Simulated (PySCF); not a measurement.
Metal–ligand bonds in Ta(F)4–Y. Isolated molecules, 0 K electronic values unless said otherwise. One relaxed conformer stands for each flexible species; it need not be the lowest. Multiplicities are imposed; where one is given, others were not computed. Strings in code marks are SMILES.

The dipole moment from two functionals at the same geometries (PBE-D3(BJ)/def2-SVP), both in PySCF: PBE-D3(BJ)/def2-TZVP and B3LYP-D3(BJ)/def2-TZVP. B3LYP has the VWN-RPA correlation part, as in Gaussian. 

```json
[
 {"species": "Y = CH3 ([Ta(F)4(CH3)])", "B3LYP-D3(BJ)/def2-TZVP (D)": "1.94"},
 {"species": "free radical NH2 (`[NH2]`)", "B3LYP-D3(BJ)/def2-TZVP (D)": "1.96"},
 {"species": "free radical OCH3", "B3LYP-D3(BJ)/def2-TZVP (D)": "2.07"},
 {"species": "free radical SH (`[SH]`)", "B3LYP-D3(BJ)/def2-TZVP (D)": "0.86"}
]
```

Question: What does PBE-D3(BJ)/def2-TZVP give for each?

Answer: 
- Y = CH3 ([Ta(F)4(CH3)]): 1.79
- free radical NH2 (`[NH2]`): 1.92
- free radical OCH3: 2.10
- free radical SH (`[SH]`): 0.87
Over these rows, drawn at random from the members with no instability flagged (it was tested for open shells, ions and some series alone), PBE minus B3LYP-D3(BJ): mean -0.04 D, from -0.15 D to +0.03 D.
